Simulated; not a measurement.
**Molecular dynamics of C2H6O + H2**

Input:

```yaml
crystal:
  periodic: [false, false, false]
  atoms:
    - { symbol: H, position_ang: [0.215585, -1.003752, -3.647124] }
    - { symbol: H, position_ang: [0.186858, -1.020747, -2.896361] }
    - { symbol: C, position_ang: [-0.241725, 0.523791, 1.596038] }
    - { symbol: C, position_ang: [0.457695, 0.201165, 0.265368] }
    - { symbol: O, position_ang: [-0.234649, -0.873408, -0.486667] }
    - { symbol: H, position_ang: [0.332708, 1.273666, 2.16879] }
    - { symbol: H, position_ang: [-0.338923, -0.386183, 2.210289] }
    - { symbol: H, position_ang: [-1.253067, 0.936939, 1.426073] }
    - { symbol: H, position_ang: [1.465534, -0.205028, 0.436843] }
    - { symbol: H, position_ang: [0.557538, 1.111349, -0.358913] }
    - { symbol: H, position_ang: [-1.147655, -0.557791, -0.714337] }
basis:
  gaussian: { orbitals: "6-31G" }
hamiltonian:
  xc: blyp
md:
  timestep: 2.5
  n_steps: 40
  ensemble: nve
  temperature: 300.0
  initial_velocities: maxwell_boltzmann
  seed: 531396
scf:
  lower_state_search: "off"
```

Run as:

```bash
$ dft run input.yaml --threads 1 --pin off --max-ram 2048MiB --backend cpu --events-out ev --progress --plain --runs-dir out
```

It starts from a relaxed structure.

Output, in part (step lines, the closing report, with atoms numbered from 0):

```
md step     0: t =     0.00 fs  T =   300.0 K  F+E_penalty+E_count = -4247.39499191 eV  E_kin = 0.349002 eV  conserved = -4247.04598991 eV  (13 SCF iters)
md step     1: t =     2.50 fs  T =   190.1 K  F+E_penalty+E_count = -4247.16205111 eV  E_kin = 0.221129 eV  conserved = -4246.94092252 eV  (17 SCF iters)
md step     2: t =     5.00 fs  T =   174.8 K  F+E_penalty+E_count = -4247.20743777 eV  E_kin = 0.203354 eV  conserved = -4247.00408380 eV  (18 SCF iters)
md step     3: t =     7.50 fs  T =    60.0 K  F+E_penalty+E_count = -4247.01523933 eV  E_kin = 0.069761 eV  conserved = -4246.94547788 eV  (18 SCF iters)
md step     4: t =    10.00 fs  T =   152.4 K  F+E_penalty+E_count = -4247.20135272 eV  E_kin = 0.177270 eV  conserved = -4247.02408269 eV  (17 SCF iters)
md step     5: t =    12.50 fs  T =   124.4 K  F+E_penalty+E_count = -4247.06238916 eV  E_kin = 0.144769 eV  conserved = -4246.91761992 eV  (18 SCF iters)
md step     6: t =    15.00 fs  T =   222.1 K  F+E_penalty+E_count = -4247.24697641 eV  E_kin = 0.258399 eV  conserved = -4246.98857732 eV  (17 SCF iters)
md step     7: t =    17.50 fs  T =   158.6 K  F+E_penalty+E_count = -4247.11157953 eV  E_kin = 0.184550 eV  conserved = -4246.92702988 eV  (18 SCF iters)
md step     8: t =    20.00 fs  T =   237.9 K  F+E_penalty+E_count = -4247.28765338 eV  E_kin = 0.276722 eV  conserved = -4247.01093118 eV  (18 SCF iters)
md step     9: t =    22.50 fs  T =   173.1 K  F+E_penalty+E_count = -4247.08570542 eV  E_kin = 0.201396 eV  conserved = -4246.88430964 eV  (18 SCF iters)
md step    10: t =    25.00 fs  T =   211.4 K  F+E_penalty+E_count = -4247.17292612 eV  E_kin = 0.245946 eV  conserved = -4246.92698013 eV  (17 SCF iters)
md step    11: t =    27.50 fs  T =   112.4 K  F+E_penalty+E_count = -4246.99484819 eV  E_kin = 0.130753 eV  conserved = -4246.86409568 eV  (18 SCF iters)
md step    12: t =    30.00 fs  T =   173.4 K  F+E_penalty+E_count = -4247.15614949 eV  E_kin = 0.201773 eV  conserved = -4246.95437605 eV  (19 SCF iters)
md step    13: t =    32.50 fs  T =   127.4 K  F+E_penalty+E_count = -4246.94539348 eV  E_kin = 0.148214 eV  conserved = -4246.79717961 eV  (17 SCF iters)
md step    14: t =    35.00 fs  T =   217.1 K  F+E_penalty+E_count = -4247.06761439 eV  E_kin = 0.252503 eV  conserved = -4246.81511101 eV  (18 SCF iters)
md step    15: t =    37.50 fs  T =   167.8 K  F+E_penalty+E_count = -4246.94477090 eV  E_kin = 0.195152 eV  conserved = -4246.74961873 eV  (19 SCF iters)
md step    16: t =    40.00 fs  T =   284.1 K  F+E_penalty+E_count = -4247.22537133 eV  E_kin = 0.330481 eV  conserved = -4246.89489073 eV  (18 SCF iters)
md step    17: t =    42.50 fs  T =   249.4 K  F+E_penalty+E_count = -4247.00692572 eV  E_kin = 0.290152 eV  conserved = -4246.71677346 eV  (18 SCF iters)
md step    18: t =    45.00 fs  T =   308.1 K  F+E_penalty+E_count = -4247.03813281 eV  E_kin = 0.358372 eV  conserved = -4246.67976087 eV  (18 SCF iters)
md step    19: t =    47.50 fs  T =   157.5 K  F+E_penalty+E_count = -4246.83013173 eV  E_kin = 0.183183 eV  conserved = -4246.64694843 eV  (18 SCF iters)
md step    20: t =    50.00 fs  T =   246.5 K  F+E_penalty+E_count = -4247.09558490 eV  E_kin = 0.286782 eV  conserved = -4246.80880268 eV  (18 SCF iters)
md step    21: t =    52.50 fs  T =   152.6 K  F+E_penalty+E_count = -4246.60632335 eV  E_kin = 0.177474 eV  conserved = -4246.42884944 eV  (19 SCF iters)
md step    22: t =    55.00 fs  T =   416.3 K  F+E_penalty+E_count = -4246.74124560 eV  E_kin = 0.484266 eV  conserved = -4246.25697920 eV  (18 SCF iters)
md step    23: t =    57.50 fs  T =   201.6 K  F+E_penalty+E_count = -4246.44474703 eV  E_kin = 0.234549 eV  conserved = -4246.21019762 eV  (18 SCF iters)
md step    24: t =    60.00 fs  T =   633.2 K  F+E_penalty+E_count = -4247.16249069 eV  E_kin = 0.736616 eV  conserved = -4246.42587434 eV  (18 SCF iters)
md step    25: t =    62.50 fs  T =   434.3 K  F+E_penalty+E_count = -4245.77963249 eV  E_kin = 0.505270 eV  conserved = -4245.27436209 eV  (18 SCF iters)
md step    26: t =    65.00 fs  T =  1487.1 K  F+E_penalty+E_count = -4245.71578266 eV  E_kin = 1.730055 eV  conserved = -4243.98572737 eV  (24 SCF iters)
md step    27: t =    67.50 fs  T =   226.2 K  F+E_penalty+E_count = -4244.25704323 eV  E_kin = 0.263176 eV  conserved = -4243.99386688 eV  (18 SCF iters)
md step    28: t =    70.00 fs  T =   725.4 K  F+E_penalty+E_count = -4244.83785483 eV  E_kin = 0.843843 eV  conserved = -4243.99401167 eV  (18 SCF iters)
md step    29: t =    72.50 fs  T =  1366.8 K  F+E_penalty+E_count = -4245.92953400 eV  E_kin = 1.590037 eV  conserved = -4244.33949667 eV  (25 SCF iters)
md step    30: t =    75.00 fs  T =  1636.8 K  F+E_penalty+E_count = -4243.34375402 eV  E_kin = 1.904191 eV  conserved = -4241.43956294 eV  (23 SCF iters)
md step    31: t =    77.50 fs  T = 11521.2 K  F+E_penalty+E_count = -4242.90164951 eV  E_kin = 13.403018 eV  conserved = -4229.49863122 eV  (24 SCF iters)
md step    32: t =    80.00 fs  T =  9847.5 K  F+E_penalty+E_count = -4241.27645737 eV  E_kin = 11.455959 eV  conserved = -4229.82049809 eV  (20 SCF iters)
md step    33: t =    82.50 fs  T =  9145.0 K  F+E_penalty+E_count = -4240.24429160 eV  E_kin = 10.638707 eV  conserved = -4229.60558490 eV  (23 SCF iters)
md step    34: t =    85.00 fs  T =  9517.0 K  F+E_penalty+E_count = -4240.79950903 eV  E_kin = 11.071542 eV  conserved = -4229.72796719 eV  (21 SCF iters)
md step    35: t =    87.50 fs  T =  9091.2 K  F+E_penalty+E_count = -4240.11100049 eV  E_kin = 10.576174 eV  conserved = -4229.53482691 eV  (20 SCF iters)
md step    36: t =    90.00 fs  T =  9363.7 K  F+E_penalty+E_count = -4240.51016147 eV  E_kin = 10.893118 eV  conserved = -4229.61704322 eV  (21 SCF iters)
md step    37: t =    92.50 fs  T =  9008.2 K  F+E_penalty+E_count = -4240.34170051 eV  E_kin = 10.479655 eV  conserved = -4229.86204600 eV  (22 SCF iters)
md step    38: t =    95.00 fs  T =  9061.3 K  F+E_penalty+E_count = -4240.64511918 eV  E_kin = 10.541347 eV  conserved = -4230.10377190 eV  (21 SCF iters)
md step    39: t =    97.50 fs  T =  8945.8 K  F+E_penalty+E_count = -4240.25256029 eV  E_kin = 10.406949 eV  conserved = -4229.84561133 eV  (21 SCF iters)
md step    40: t =   100.00 fs  T =  8855.2 K  F+E_penalty+E_count = -4240.21399074 eV  E_kin = 10.301657 eV  conserved = -4229.91233370 eV  (21 SCF iters)
Total energy: -4240.21441903 eV, -155.8250057789 hartree
Atom 0 at     1.330558    -0.456391    -3.388228 Å, force     0.690936     0.419186    -0.802353 eV/Å
Atom 1 at     0.885779    -0.722585    -2.889400 Å, force    -0.712628    -0.440136     0.800367 eV/Å
Atom 2 at    -0.109343     1.168144     1.157264 Å, force     0.838888    -1.571391     0.819104 eV/Å
Atom 3 at     0.384065     0.284275    -0.006451 Å, force     2.798846    -1.313817     2.713695 eV/Å
Atom 4 at    -0.374881    -0.931077    -0.387671 Å, force    -0.124360     0.559859     0.249544 eV/Å
Atom 5 at     0.671381     1.414128     2.014384 Å, force    -1.502627    -0.002599    -1.841478 eV/Å
Atom 6 at    -1.142557    -8.477520     9.078995 Å, force    -0.000068     0.001001    -0.000536 eV/Å
Atom 7 at    -1.120494     0.870645     1.543950 Å, force     0.527063     0.561329    -0.185202 eV/Å
Atom 8 at     1.509337    -0.235938     0.542127 Å, force    -2.700971     1.178440    -1.629929 eV/Å
Atom 9 at     0.761668     0.751338    -0.920546 Å, force     0.050002     0.496530    -0.116325 eV/Å
Atom 10 at    -1.351398    -0.748106    -0.460091 Å, force     0.134920     0.111600    -0.006887 eV/Å
Dipole moment:    -0.027162     1.274129    -0.887461 e Å
```

The run went to its last step. The conserved energy changed by up to 1600 meV per atom, so the integration failed: the time step of 2.5 fs is too long for the fastest motions that this run met, and the later frames carry no physical meaning.

Parted: C3–H7 1.10 → 12.52 Å, C4–H9 1.10 → 1.36 Å. It ends as C2H4O + H + H + H2. Pairs count as bonded within 1.25 times the sum of covalent radii (0.12 Å more for H–H).

Last frame:

```xyz
11
Properties=species:S:1:pos:R:3
H 1.331 -0.456 -3.388
H 0.886 -0.723 -2.889
C -0.109 1.168 1.157
C 0.384 0.284 -0.006
O -0.375 -0.931 -0.388
H 0.671 1.414 2.014
H -1.143 -8.477 9.079
H -1.121 0.871 1.544
H 1.509 -0.236 0.542
H 0.762 0.751 -0.920
H -1.351 -0.748 -0.460
```

The run took 48 s on 1 thread of Arm Neoverse V1 (shared host), peak memory 0.08 GiB.
